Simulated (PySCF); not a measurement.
# From one method to the next for NaB⁻, part 2 of 4

PySCF 2.14.0; each run moves one setting of the base script, with the edits that it forces.

### 3 Geometry optimisation

Edit 1 changes step after the SCF: ccsd(t) → optimize.

Input file input.py:

```python
from pyscf import gto, scf
from pyscf.geomopt.geometric_solver import optimize

mol = gto.M(
    atom='Na 0 0 0; B 0 0 2.49',
    basis='jorge-dzp-dkh',
    charge=-1,
    spin=1,
    verbose=4,
)
mf = scf.UHF(mol)
mf = mf.sfx2c1e()
mf = mf.density_fit(auxbasis='def2-universal-jkfit')
mf.kernel()
mol_eq = optimize(mf, maxsteps=30)
print('optimised geometry (angstrom)')
print(mol_eq.tostring('raw'))
print('orbital energies (hartree):', [e[max(0, n-3):n+3].round(4) for e, n in zip(mf.mo_energy, mol.nelec)])
```

Started as:

```sh
> OMP_NUM_THREADS=1 python input.py
```

The program printed:

```text
[... 41 set-up lines left out, the same as in an earlier log ...]
init E= -186.433818324397

[... the frontier-level lines of each cycle are left out ...]

cycle= 1 E= -186.537381829472  delta_E= -0.104  |g|=  0.1  |ddm|= 0.983
cycle= 2 E= -186.558867949871  delta_E= -0.0215  |g|= 0.0778  |ddm|= 0.471
cycle= 3 E= -186.56723044644  delta_E= -0.00836  |g|= 0.0291  |ddm|= 0.182
cycle= 4 E= -186.572934710393  delta_E= -0.0057  |g|= 0.0206  |ddm|= 0.219
cycle= 5 E= -186.576306377059  delta_E= -0.00337  |g|= 0.0227  |ddm|= 0.138
cycle= 6 E= -186.574299439732  delta_E= 0.00201  |g|= 0.019  |ddm|= 0.0957
cycle= 7 E= -186.57300777008  delta_E= 0.00129  |g|= 0.00516  |ddm|= 0.246
cycle= 8 E= -186.573066423836  delta_E= -5.87e-05  |g|= 0.00183  |ddm|= 0.0511
cycle= 9 E= -186.573078868885  delta_E= -1.24e-05  |g|= 0.000762  |ddm|= 0.0222
cycle= 10 E= -186.573082570256  delta_E= -3.7e-06  |g|= 0.000553  |ddm|= 0.00714
cycle= 11 E= -186.573085797297  delta_E= -3.23e-06  |g|= 0.000382  |ddm|= 0.00813
cycle= 12 E= -186.57308723281  delta_E= -1.44e-06  |g|= 0.0002  |ddm|= 0.00649
cycle= 13 E= -186.573087542742  delta_E= -3.1e-07  |g|= 9.9e-05  |ddm|= 0.00332
cycle= 14 E= -186.573087610579  delta_E= -6.78e-08  |g|= 3.02e-05  |ddm|= 0.00173
cycle= 15 E= -186.573087615286  delta_E= -4.71e-09  |g|= 1.29e-05  |ddm|= 0.00041
cycle= 16 E= -186.573087616824  delta_E= -1.54e-09  |g|= 7.55e-06  |ddm|= 0.000171
cycle= 17 E= -186.573087617341  delta_E= -5.16e-10  |g|= 4.05e-06  |ddm|= 0.000141
Extra cycle  E= -186.573087617502  delta_E= -1.61e-10  |g|= 4.92e-06  |ddm|= 3.27e-05
converged SCF energy = -186.573087617502  <S^2> = 0.76296697  2S+1 = 2.0129252
Create scanner for <class 'pyscf.df.grad.uhf.Gradients'>
Create scanner for <class 'pyscf.df.df_jk.DFsfX2C1eUHF'>
input.py

Current date and time:

#|     Arguments passed to driver run_optimizer():      |#
logIni                    <dir>
maxiter                   30
----------------------------------------------------------
Custom engine selected.
Bonds will be generated from interatomic distances less than 1.20 times sum of covalent radii
Creating artificial bond to isolated atom: 1-2
Creating artificial bond to isolated atom: 2-1
6 internal coordinates being used (instead of 6 Cartesians)
Internal coordinate system (atoms numbered from 1):
Distance 1-2
Translation-X 1-2
Translation-Y 1-2
Translation-Z 1-2
Rotation-A 1-2
Rotation-B 1-2
Rotation-C 1-2
> ===== Optimization Info: ====
> Job type: Energy minimization
> Maximum number of optimization cycles: 30
> Initial / maximum trust radius (Angstrom): 0.100 / 0.300
> Convergence Criteria:
> Will converge when all 5 criteria are reached:
>  |Delta-E| < 1.00e-06
>  RMS-Grad  < 3.00e-04
>  Max-Grad  < 4.50e-04
>  RMS-Disp  < 1.20e-03
>  Max-Disp  < 1.80e-03
> === End Optimization Info ===

Geometry optimization cycle 1
Cartesian coordinates (Angstrom)
 Atom        New coordinates             dX        dY        dZ
  Na   0.000000   0.000000   0.000000    0.000000  0.000000  0.000000
   B   0.000000   0.000000   2.490000    0.000000  0.000000  0.000000

WARN: Mole.unit (angstrom) is changed to Bohr

New geometry
   1 Na     0.000000000000   0.000000000000   0.000000000000 AA    0.000000000000   0.000000000000   0.000000000000 Bohr
   2 B      0.000000000000   0.000000000000   2.490000000000 AA    0.000000000000   0.000000000000   4.705418050167 Bohr

******** <class 'pyscf.scf.hf.DFsfX2C1eUHF_Scanner'> ********
method = DFsfX2C1eUHF_Scanner
initial guess = minao
damping factor = 0
level_shift factor = 0
DIIS = <class 'pyscf.scf.diis.CDIIS'>
diis_start_cycle = 1
diis_space = 8
diis_damp = 0
SCF conv_tol = 1e-09
SCF conv_tol_grad = None
SCF max_cycles = 50
direct_scf = False
number electrons alpha = 9  beta = 8

******** <class 'pyscf.x2c.sfx2c1e.SpinFreeX2CHelper'> ********
approx = 1e
xuncontract = 1
Set gradient conv threshold to 3.16228e-05
******** <class 'pyscf.df.df.DF'> ********
auxbasis = def2-universal-jkfit
init E= -186.573087617502
cycle= 1 E= -186.573087617791  delta_E= -2.89e-10  |g|= 6.99e-06  |ddm|= 4.29e-05
Extra cycle  E= -186.57308761839  delta_E= -5.98e-10  |g|= 1.03e-05  |ddm|= 6.17e-05
converged SCF energy = -186.57308761839  <S^2> = 0.76295584  2S+1 = 2.0129141

******** <class 'pyscf.grad.rhf.Gradients_Scanner'> for <class 'pyscf.scf.hf.DFsfX2C1eUHF_Scanner'> ********
unit = Eh/Bohr
--------------- DFsfX2C1eUHF_Scanner gradients ---------------
         x                y                z
0 Na     0.0000000000     0.0000000000     0.0180824771
1 B    -0.0000000000    -0.0000000000    -0.0180824771
----------------------------------------------
cycle 1: E = -186.573087618  dE = -186.573  norm(grad) = 0.0255725
Step    0 : Gradient = 1.808e-02/1.808e-02 (rms/max) Energy = -186.5730876184
Hessian Eigenvalues: 5.00000e-02 5.00000e-02 5.00000e-02 ... 5.00000e-02 5.00000e-02 1.00000e-01

Geometry optimization cycle 2
Cartesian coordinates (Angstrom)
 Atom        New coordinates             dX        dY        dZ
  Na  -0.000000  -0.000000  -0.047844   -0.000000 -0.000000 -0.047844
   B   0.000000   0.000000   2.537844    0.000000  0.000000  0.047844
New geometry
   1 Na    -0.000000000046  -0.000000000027  -0.047844173940 AA   -0.000000000088  -0.000000000051  -0.090412385402 Bohr
   2 B      0.000000000046   0.000000000027   2.537844173939 AA    0.000000000088   0.000000000051   4.795830435568 Bohr

******** <class 'pyscf.scf.hf.DFsfX2C1eUHF_Scanner'> ********
method = DFsfX2C1eUHF_Scanner
initial guess = minao
damping factor = 0
level_shift factor = 0
DIIS = <class 'pyscf.scf.diis.CDIIS'>
diis_start_cycle = 1
diis_space = 8
diis_damp = 0
SCF conv_tol = 1e-09
SCF conv_tol_grad = None
SCF max_cycles = 50
direct_scf = False
number electrons alpha = 9  beta = 8

******** <class 'pyscf.x2c.sfx2c1e.SpinFreeX2CHelper'> ********
approx = 1e
xuncontract = 1
Set gradient conv threshold to 3.16228e-05
******** <class 'pyscf.df.df.DF'> ********
auxbasis = def2-universal-jkfit
init E= -186.573127513877
cycle= 1 E= -186.575849811603  delta_E= -0.00272  |g|= 0.00276  |ddm|= 0.0307
cycle= 2 E= -186.575871306799  delta_E= -2.15e-05  |g|= 0.00128  |ddm|= 0.0164
cycle= 3 E= -186.575880634433  delta_E= -9.33e-06  |g|= 0.000708  |ddm|= 0.0133
cycle= 4 E= -186.575886258144  delta_E= -5.62e-06  |g|= 0.000635  |ddm|= 0.0116
cycle= 5 E= -186.575886824297  delta_E= -5.66e-07  |g|= 0.000663  |ddm|= 0.000817
cycle= 6 E= -186.575883572826  delta_E= 3.25e-06  |g|= 0.000304  |ddm|= 0.00762
cycle= 7 E= -186.575883294122  delta_E= 2.79e-07  |g|= 0.000137  |ddm|= 0.00432
cycle= 8 E= -186.575883419902  delta_E= -1.26e-07  |g|= 7.81e-05  |ddm|= 0.00136
cycle= 9 E= -186.575883473329  delta_E= -5.34e-08  |g|= 4.95e-05  |ddm|= 0.000953
cycle= 10 E= -186.575883498057  delta_E= -2.47e-08  |g|= 2.49e-05  |ddm|= 0.000731
cycle= 11 E= -186.575883504407  delta_E= -6.35e-09  |g|= 7.21e-06  |ddm|= 0.000472
cycle= 12 E= -186.575883504751  delta_E= -3.44e-10  |g|= 1.84e-06  |ddm|= 0.000122
Extra cycle  E= -186.575883504764  delta_E= -1.27e-11  |g|= 1.11e-06  |ddm|= 1.07e-05
converged SCF energy = -186.575883504764  <S^2> = 0.76324557  2S+1 = 2.013202

******** <class 'pyscf.grad.rhf.Gradients_Scanner'> for <class 'pyscf.scf.hf.DFsfX2C1eUHF_Scanner'> ********
unit = Eh/Bohr
--------------- DFsfX2C1eUHF_Scanner gradients ---------------
         x                y                z
0 Na     0.0000000000    -0.0000000000     0.0130892548
1 B    -0.0000000000     0.0000000000    -0.0130892548
----------------------------------------------
cycle 2: E = -186.575883505  dE = -0.00279589  norm(grad) = 0.018511
Step    1 : Displace = 4.784e-02/4.784e-02 (rms/max) Trust = 1.000e-01 (=) Grad = 1.309e-02/1.309e-02 (rms/max) E (change) = -186.5758835048 (-2.796e-03) Quality = 1.710
Hessian Eigenvalues: 2.76136e-02 5.00000e-02 5.00000e-02 ... 5.00000e-02 5.00000e-02 5.00000e-02

Geometry optimization cycle 3
Cartesian coordinates (Angstrom)
 Atom        New coordinates             dX        dY        dZ
  Na  -0.000000   0.000000  -0.173263    0.000000  0.000000 -0.125419
   B   0.000000  -0.000000   2.663263   -0.000000 -0.000000  0.125419
New geometry
   1 Na    -0.000000000010   0.000000000532  -0.173263100689 AA   -0.000000000019   0.000000001006  -0.327419807795 Bohr
   2 B      0.000000000010  -0.000000000532   2.663263100688 AA    0.000000000019  -0.000000001006   5.032837857960 Bohr

******** <class 'pyscf.scf.hf.DFsfX2C1eUHF_Scanner'> ********
method = DFsfX2C1eUHF_Scanner
initial guess = minao
damping factor = 0
level_shift factor = 0
DIIS = <class 'pyscf.scf.diis.CDIIS'>
diis_start_cycle = 1
diis_space = 8
diis_damp = 0
SCF conv_tol = 1e-09
SCF conv_tol_grad = None
SCF max_cycles = 50
direct_scf = False
number electrons alpha = 9  beta = 8

******** <class 'pyscf.x2c.sfx2c1e.SpinFreeX2CHelper'> ********
approx = 1e
xuncontract = 1
Set gradient conv threshold to 3.16228e-05
******** <class 'pyscf.df.df.DF'> ********
auxbasis = def2-universal-jkfit
init E= -186.574017014776
cycle= 1 E= -186.579788729585  delta_E= -0.00577  |g|= 0.00671  |ddm|= 0.0781
cycle= 2 E= -186.579929579015  delta_E= -0.000141  |g|= 0.00337  |ddm|= 0.0435
cycle= 3 E= -186.579986863159  delta_E= -5.73e-05  |g|= 0.0017  |ddm|= 0.0316
cycle= 4 E= -186.580012827071  delta_E= -2.6e-05  |g|= 0.00117  |ddm|= 0.0256
cycle= 5 E= -186.580025775545  delta_E= -1.29e-05  |g|= 0.00134  |ddm|= 0.0106
cycle= 6 E= -186.580011461213  delta_E= 1.43e-05  |g|= 0.000819  |ddm|= 0.0116
cycle= 7 E= -186.580006623623  delta_E= 4.84e-06  |g|= 0.000326  |ddm|= 0.012
cycle= 8 E= -186.580007186845  delta_E= -5.63e-07  |g|= 0.000189  |ddm|= 0.00335
cycle= 9 E= -186.580007482097  delta_E= -2.95e-07  |g|= 0.000124  |ddm|= 0.00205
cycle= 10 E= -186.580007635505  delta_E= -1.53e-07  |g|= 5.51e-05  |ddm|= 0.00189
cycle= 11 E= -186.580007660583  delta_E= -2.51e-08  |g|= 1.58e-05  |ddm|= 0.000941
cycle= 12 E= -186.580007661782  delta_E= -1.2e-09  |g|= 5.56e-06  |ddm|= 0.000205
cycle= 13 E= -186.580007662012  delta_E= -2.3e-10  |g|= 2.97e-06  |ddm|= 5.96e-05
Extra cycle  E= -186.580007662069  delta_E= -5.67e-11  |g|= 2.26e-06  |ddm|= 2.08e-05
converged SCF energy = -186.580007662069  <S^2> = 0.7643343  2S+1 = 2.0142833

******** <class 'pyscf.grad.rhf.Gradients_Scanner'> for <class 'pyscf.scf.hf.DFsfX2C1eUHF_Scanner'> ********
unit = Eh/Bohr
--------------- DFsfX2C1eUHF_Scanner gradients ---------------
         x                y                z
0 Na    -0.0000000000    -0.0000000000     0.0053232482
1 B     0.0000000000     0.0000000000    -0.0053232482
----------------------------------------------
cycle 3: E = -186.580007662  dE = -0.00412416  norm(grad) = 0.00752821
Step    2 : Displace = 1.254e-01/1.254e-01 (rms/max) Trust = 1.414e-01 (+) Grad = 5.323e-03/5.323e-03 (rms/max) E (change) = -186.5800076621 (-4.124e-03) Quality = 1.329
Hessian Eigenvalues: 1.63835e-02 5.00000e-02 5.00000e-02 ... 5.00000e-02 5.00000e-02 5.00000e-02

Geometry optimization cycle 4
Cartesian coordinates (Angstrom)
 Atom        New coordinates             dX        dY        dZ
  Na   0.000000   0.000000  -0.259232    0.000000  0.000000 -0.085969
   B  -0.000000  -0.000000   2.749232   -0.000000 -0.000000  0.085969
New geometry
   1 Na     0.000000000216   0.000000001738  -0.259232132761 AA    0.000000000408   0.000000003284  -0.489877733605 Bohr
   2 B     -0.000000000216  -0.000000001738   2.749232132760 AA   -0.000000000408  -0.000000003284   5.195295783769 Bohr

******** <class 'pyscf.scf.hf.DFsfX2C1eUHF_Scanner'> ********
method = DFsfX2C1eUHF_Scanner
initial guess = minao
damping factor = 0
level_shift factor = 0
DIIS = <class 'pyscf.scf.diis.CDIIS'>
diis_start_cycle = 1
diis_space = 8
diis_damp = 0
SCF conv_tol = 1e-09
SCF conv_tol_grad = None
SCF max_cycles = 50
direct_scf = False
number electrons alpha = 9  beta = 8

******** <class 'pyscf.x2c.sfx2c1e.SpinFreeX2CHelper'> ********
approx = 1e
xuncontract = 1
Set gradient conv threshold to 3.16228e-05
******** <class 'pyscf.df.df.DF'> ********
auxbasis = def2-universal-jkfit
init E= -186.576773344081
cycle= 1 E= -186.581171375384  delta_E= -0.0044  |g|= 0.0041  |ddm|= 0.0514
cycle= 2 E= -186.581228029886  delta_E= -5.67e-05  |g|= 0.00213  |ddm|= 0
[...]
0000  0.000000  0.028231
New geometry
   1 Na    -0.000000036365  -0.000000096348  -0.425949022939 AA   -0.000000068720  -0.000000182071  -0.804926996380 Bohr
   2 B      0.000000036365   0.000000096348   2.915949022937 AA    0.000000068720   0.000000182071   5.510345046544 Bohr

******** <class 'pyscf.scf.hf.DFsfX2C1eUHF_Scanner'> ********
method = DFsfX2C1eUHF_Scanner
initial guess = minao
damping factor = 0
level_shift factor = 0
DIIS = <class 'pyscf.scf.diis.CDIIS'>
diis_start_cycle = 1
diis_space = 8
diis_damp = 0
SCF conv_tol = 1e-09
SCF conv_tol_grad = None
SCF max_cycles = 50
direct_scf = False
number electrons alpha = 9  beta = 8

******** <class 'pyscf.x2c.sfx2c1e.SpinFreeX2CHelper'> ********
approx = 1e
xuncontract = 1
Set gradient conv threshold to 3.16228e-05
******** <class 'pyscf.df.df.DF'> ********
auxbasis = def2-universal-jkfit
init E= -186.580755342206
cycle= 1 E= -186.581972261054  delta_E= -0.00122  |g|= 0.00104  |ddm|= 0.0152
cycle= 2 E= -186.581976035416  delta_E= -3.77e-06  |g|= 0.000522  |ddm|= 0.00753
cycle= 3 E= -186.581977371772  delta_E= -1.34e-06  |g|= 0.000244  |ddm|= 0.00494
cycle= 4 E= -186.581977858188  delta_E= -4.86e-07  |g|= 0.000125  |ddm|= 0.00375
cycle= 5 E= -186.581978029125  delta_E= -1.71e-07  |g|= 0.00014  |ddm|= 0.00123
cycle= 6 E= -186.581977843318  delta_E= 1.86e-07  |g|= 9.12e-05  |ddm|= 0.00121
cycle= 7 E= -186.581977752322  delta_E= 9.1e-08  |g|= 2.88e-05  |ddm|= 0.00158
cycle= 8 E= -186.58197775597  delta_E= -3.65e-09  |g|= 1.44e-05  |ddm|= 0.000291
cycle= 9 E= -186.581977757472  delta_E= -1.5e-09  |g|= 1.04e-05  |ddm|= 0.000128
cycle= 10 E= -186.581977758676  delta_E= -1.2e-09  |g|= 5.52e-06  |ddm|= 0.000162
cycle= 11 E= -186.581977758996  delta_E= -3.21e-10  |g|= 2.88e-06  |ddm|= 9.87e-05
Extra cycle  E= -186.581977759055  delta_E= -5.86e-11  |g|= 2.77e-06  |ddm|= 1.57e-05
converged SCF energy = -186.581977759055  <S^2> = 0.76630733  2S+1 = 2.0162414

******** <class 'pyscf.grad.rhf.Gradients_Scanner'> for <class 'pyscf.scf.hf.DFsfX2C1eUHF_Scanner'> ********
unit = Eh/Bohr
--------------- DFsfX2C1eUHF_Scanner gradients ---------------
         x                y                z
0 Na     0.0000000035     0.0000000103     0.0000759311
1 B    -0.0000000035    -0.0000000103    -0.0000759311
----------------------------------------------
cycle 7: E = -186.581977759  dE = -2.25085e-05  norm(grad) = 0.000107383
Step    6 : Displace = 2.823e-02/2.823e-02 (rms/max) Trust = 3.000e-01 (=) Grad = 7.593e-05/7.593e-05 (rms/max) E (change) = -186.5819777591 (-2.251e-05) Quality = 1.194
Hessian Eigenvalues: 2.59951e-03 5.00000e-02 5.00000e-02 ... 5.00000e-02 5.00000e-02 5.00000e-02

Geometry optimization cycle 8
Cartesian coordinates (Angstrom)
 Atom        New coordinates             dX        dY        dZ
  Na  -0.000000  -0.000001  -0.433678   -0.000000 -0.000001 -0.007729
   B   0.000000   0.000001   2.923678    0.000000  0.000001  0.007729
New geometry
   1 Na    -0.000000224329  -0.000000641707  -0.433677599746 AA   -0.000000423920  -0.000001212651  -0.819531889878 Bohr
   2 B      0.000000224328   0.000000641707   2.923677599744 AA    0.000000423919   0.000001212651   5.524949940042 Bohr

******** <class 'pyscf.scf.hf.DFsfX2C1eUHF_Scanner'> ********
method = DFsfX2C1eUHF_Scanner
initial guess = minao
damping factor = 0
level_shift factor = 0
DIIS = <class 'pyscf.scf.diis.CDIIS'>
diis_start_cycle = 1
diis_space = 8
diis_damp = 0
SCF conv_tol = 1e-09
SCF conv_tol_grad = None
SCF max_cycles = 50
direct_scf = False
number electrons alpha = 9  beta = 8

******** <class 'pyscf.x2c.sfx2c1e.SpinFreeX2CHelper'> ********
approx = 1e
xuncontract = 1
Set gradient conv threshold to 3.16228e-05
******** <class 'pyscf.df.df.DF'> ********
auxbasis = def2-universal-jkfit
init E= -186.581648577885
cycle= 1 E= -186.581978579121  delta_E= -0.00033  |g|= 0.000277  |ddm|= 0.00412
cycle= 2 E= -186.581978848139  delta_E= -2.69e-07  |g|= 0.000139  |ddm|= 0.00202
cycle= 3 E= -186.581978943256  delta_E= -9.51e-08  |g|= 6.51e-05  |ddm|= 0.00132
cycle= 4 E= -186.581978978345  delta_E= -3.51e-08  |g|= 3.45e-05  |ddm|= 0.001
cycle= 5 E= -186.581978991225  delta_E= -1.29e-08  |g|= 3.89e-05  |ddm|= 0.000323
cycle= 6 E= -186.581978975471  delta_E= 1.58e-08  |g|= 2.4e-05  |ddm|= 0.000378
cycle= 7 E= -186.581978969412  delta_E= 6.06e-09  |g|= 8.13e-06  |ddm|= 0.000412
cycle= 8 E= -186.581978969859  delta_E= -4.47e-10  |g|= 5.35e-06  |ddm|= 7.99e-05
Extra cycle  E= -186.58197897008  delta_E= -2.2e-10  |g|= 5.3e-06  |ddm|= 2.98e-05
converged SCF energy = -186.58197897008  <S^2> = 0.76633529  2S+1 = 2.0162691

******** <class 'pyscf.grad.rhf.Gradients_Scanner'> for <class 'pyscf.scf.hf.DFsfX2C1eUHF_Scanner'> ********
unit = Eh/Bohr
--------------- DFsfX2C1eUHF_Scanner gradients ---------------
         x                y                z
0 Na     0.0000000076     0.0000000223     0.0000074093
1 B    -0.0000000076    -0.0000000223    -0.0000074093
----------------------------------------------
cycle 8: E = -186.58197897  dE = -1.21102e-06  norm(grad) = 1.04784e-05
Step    7 : Displace = 7.729e-03/7.729e-03 (rms/max) Trust = 3.000e-01 (=) Grad = 7.409e-06/7.409e-06 (rms/max) E (change) = -186.5819789701 (-1.211e-06) Quality = 1.092
Hessian Eigenvalues: 2.34585e-03 5.00000e-02 5.00000e-02 ... 5.00000e-02 5.00000e-02 5.00000e-02

Geometry optimization cycle 9
Cartesian coordinates (Angstrom)
 Atom        New coordinates             dX        dY        dZ
  Na  -0.000001  -0.000002  -0.434513   -0.000000 -0.000001 -0.000836
   B   0.000001   0.000002   2.924513    0.000000  0.000001  0.000836
New geometry
   1 Na    -0.000000577725  -0.000001675612  -0.434513298233 AA   -0.000001091743  -0.000003166449  -0.821111131141 Bohr
   2 B      0.000000577725   0.000001675613   2.924513298231 AA    0.000001091742   0.000003166449   5.526529181305 Bohr

******** <class 'pyscf.scf.hf.DFsfX2C1eUHF_Scanner'> ********
method = DFsfX2C1eUHF_Scanner
initial guess = minao
damping factor = 0
level_shift factor = 0
DIIS = <class 'pyscf.scf.diis.CDIIS'>
diis_start_cycle = 1
diis_space = 8
diis_damp = 0
SCF conv_tol = 1e-09
SCF conv_tol_grad = None
SCF max_cycles = 50
direct_scf = False
number electrons alpha = 9  beta = 8

******** <class 'pyscf.x2c.sfx2c1e.SpinFreeX2CHelper'> ********
approx = 1e
xuncontract = 1
Set gradient conv threshold to 3.16228e-05
******** <class 'pyscf.df.df.DF'> ********
auxbasis = def2-universal-jkfit
init E= -186.581943302973
cycle= 1 E= -186.58197897768  delta_E= -3.57e-05  |g|= 3.02e-05  |ddm|= 0.000445
cycle= 2 E= -186.581978981061  delta_E= -3.38e-09  |g|= 1.61e-05  |ddm|= 0.000218
cycle= 3 E= -186.581978982578  delta_E= -1.52e-09  |g|= 9.59e-06  |ddm|= 0.000147
cycle= 4 E= -186.581978983692  delta_E= -1.11e-09  |g|= 8.3e-06  |ddm|= 0.000123
cycle= 5 E= -186.581978984135  delta_E= -4.43e-10  |g|= 8.73e-06  |ddm|= 3.46e-05
Extra cycle  E= -186.581978984933  delta_E= -7.98e-10  |g|= 9.72e-06  |ddm|= 5.48e-05
converged SCF energy = -186.581978984933  <S^2> = 0.76635189  2S+1 = 2.0162856

******** <class 'pyscf.grad.rhf.Gradients_Scanner'> for <class 'pyscf.scf.hf.DFsfX2C1eUHF_Scanner'> ********
unit = Eh/Bohr
--------------- DFsfX2C1eUHF_Scanner gradients ---------------
         x                y                z
0 Na     0.0000000163     0.0000000481     0.0000000562
1 B    -0.0000000163    -0.0000000481    -0.0000000562
----------------------------------------------
cycle 9: E = -186.581978985  dE = -1.48531e-08  norm(grad) = 1.0709e-07
Step    8 : Displace = 8.357e-04/8.357e-04 (rms/max) Trust = 3.000e-01 (=) Grad = 7.572e-08/7.572e-08 (rms/max) E (change) = -186.5819789849 (-1.485e-08) Quality = 1.269
Hessian Eigenvalues: 2.34585e-03 5.00000e-02 5.00000e-02 ... 5.00000e-02 5.00000e-02 5.00000e-02
Converged! =D

    #| If this code has benefited your research, please support us by citing: |#
    #| Wang, L.-P.; Song, C.C. (2016) "Geometry optimization made simple with |#
    #| translation and rotation coordinates", J. Chem, Phys. 144, 214108.     |#
    #|                                     |#
optimised geometry (angstrom)
Na         -0.00000058       -0.00000168       -0.43451330
B           0.00000058        0.00000168        2.92451330
orbital energies (hartree): [array([-0.3621, -0.1188,  0.0042,  0.1552,  0.1695,  0.1732]), array([-1.3123, -0.2762,  0.0064,  0.1574,  0.1635,  0.1745])]
```

Wall time 2.6 s (1 thread of Intel Xeon Platinum 8559C, shared host).

This run: at the starting geometry E(SCF) = -186.573088 Eh (no change), ⟨S²⟩ = 0.763, optimised bond 3.359 Å in 9 steps (a long, weak bond or none); the optimisation lowers the energy by 0.242 eV.

Step by step:

```tsv
step	energy from step 1 (hartree)
1	0.000000
2	-0.002796
3	-0.006920
4	-0.008171
5	-0.008724
6	-0.008868
7	-0.008890
8	-0.008891
9	-0.008891
```

The bond:

```tsv
bond	before (Å)	after (Å)	change (Å)
Na1–B2	2.490	3.359	+0.869
```

(Continued in part 3 of 4.)
